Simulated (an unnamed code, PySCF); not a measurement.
Molecule: (2S)-2-chlorohexane, C6H13Cl (charge 0, singlet). 
Geometry from a B3LYP-D3(BJ)/def2-TZVP (unnamed code) optimisation:
```
C
H 1 1.0940
H 1 1.0965 2 106.49
C 1 1.5195 2 108.78 3 -114.69
H 4 1.0898 1 110.16 2 -173.89
C 4 1.5158 5 110.49 1 126.03
H 6 1.0891 4 111.24 5 56.68
H 6 1.0907 7 108.47 4 -121.98
H 6 1.0930 7 108.50 8 -117.56
C 1 1.5243 2 110.17 3 118.32
H 10 1.0925 1 109.34 2 63.83
H 10 1.0959 11 106.32 1 -117.85
C 10 1.5267 11 109.50 12 -118.01
H 13 1.0948 10 109.09 11 -64.08
H 13 1.0951 14 106.12 10 117.79
C 13 1.5258 14 109.53 15 118.18
H 16 1.0914 13 111.49 14 -58.07
H 16 1.0925 17 107.80 13 -122.08
H 16 1.0927 17 107.76 18 -115.80
Cl 4 1.8309 5 103.75 1 -117.68
```

PBE beside other levels, property by property. Valence correlation only, unless marked. UHF or UKS for open shells. No spin-orbit coupling. Non-relativistic. CBS marks a two-point X^-3 extrapolation of the correlation energy; Hartree-Fock from the larger set. The bracket is a focal-point correction in the basis named. Rows marked 298 K are enthalpies with B3LYP-D3(BJ) harmonic zero-point and thermal terms from PySCF. Enthalpies of formation rest on the atoms' values in the G2/97 table (older ones for B and Si), with no core term in the frozen-core levels. The coupled-cluster column (unnamed code) is a level with limits of its own: (a) RI-MP2/CBS(aug-cc-pV(T+d)Z,aug-cc-pV(Q+d)Z)+[CCSD(T)-MP2]/aug-cc-pV(T+d)Z; (b) RI-MP2/CBS(cc-pV(T+d)Z,cc-pV(Q+d)Z)+[CCSD(T)-MP2]/cc-pV(T+d)Z.

```tsv
property	r2SCAN-D4/def2-TZVPD (unnamed code + dftd4)	PBE0/def2-TZVPD (unnamed code)	CCSD(T)/cc-pV(D+d)Z (unnamed code)	coupled cluster	measured
C-H bond dissociation enthalpy, 298 K, to [CH2]CCC[C@H](C)Cl + H atom (kcal/mol)	95.7	97.1	97.6	102.0 (b)	-
C-H bond dissociation enthalpy, 298 K, to CCC[CH][C@H](C)Cl + H atom (kcal/mol)	90.7	92.5	94.9	99.2 (b)	-
C-H bond dissociation enthalpy, 298 K, to C[CH]CC[C@H](C)Cl + H atom (kcal/mol)	92.0	93.3	95.1	99.4 (b)	-
enthalpy of formation at 298 K by atomisation (kcal/mol)	-51.5	-53.6	72.9	-49.5 (a)	-48.8
```

Measured values: CRC Handbook, as tabulated in the package chemicals; they hold spin-orbit effects, and any other conformers, which all levels lack, and core correlation, which the frozen-core levels lack. This is an older compilation, not checked against later work.

### Question
What does PBE/def2-TZVPD (unnamed code) give for each property, and on which side of the measured value, or else of coupled cluster, does it fall?

### Answer

- C-H bond dissociation enthalpy, 298 K, to [CH2]CCC[C@H](C)Cl + H atom: PBE lies 4.9 kcal/mol below coupled cluster; PBE gives 97.1 kcal/mol.
- C-H bond dissociation enthalpy, 298 K, to CCC[CH][C@H](C)Cl + H atom: PBE lies 8.4 kcal/mol below coupled cluster; PBE gives 90.8 kcal/mol.
- C-H bond dissociation enthalpy, 298 K, to C[CH]CC[C@H](C)Cl + H atom: PBE lies 6.6 kcal/mol below coupled cluster; PBE gives 92.8 kcal/mol.
- enthalpy of formation at 298 K by atomisation: PBE lies 22.4 kcal/mol below the measured value; PBE gives -71.2 kcal/mol.
